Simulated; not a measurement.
Consider the cohesive energy of Au (fcc, Fm-3m) (energy to part it into free atoms). Reaction: Au (fcc) → Au (atom). The value is per atom of the solid.

Au (fcc, Fm-3m), 1 atom in the cell, k-point mesh 26×26×26 on the run's own vectors.
Au is taken in the cubic space group Fm-3m (No. 225), the fcc (Cu type) structure, Pearson symbol cF4. Conventional cell: a = 4.1579 Å, b = 4.1579 Å, c = 4.1579 Å, α = 90.00°, β = 90.00°, γ = 90.00°. Au on 4a is surrounded by 12 Au at 2.940 Å (cuboctahedral). (Neighbours: up to the widest gap in distance over summed covalent radii, below 1.35, at either atom.)
(The calculation used a cell of 1 atom; values per cell refer to that cell.)

An isolated Au atom (doublet) in a box of 11 × 11 × 12 Å.

Computed with an electronic-structure code (plane waves, PAW), the program's default PAW set, cutoff 500 eV. The structures are at rest with PBE; other levels are single points on them. Neutral cells; Fermi-Dirac smearing of at most 0.10 eV in the solids, energies taken to zero width. The lattices are those relaxed with PBE, so at other levels the solids can be strained. A dispersion term (D3(BJ), or D4 for r2SCAN) was computed beside these levels and is taken off wherever the name lacks it. No zero-point or thermal terms. The runs are scalar-relativistic, without spin-orbit coupling.

Task: Predict the value from r2SCAN.

Result: 3.42 eV/atom, for Au (fcc) → Au (atom).

The program is a first-principles code.
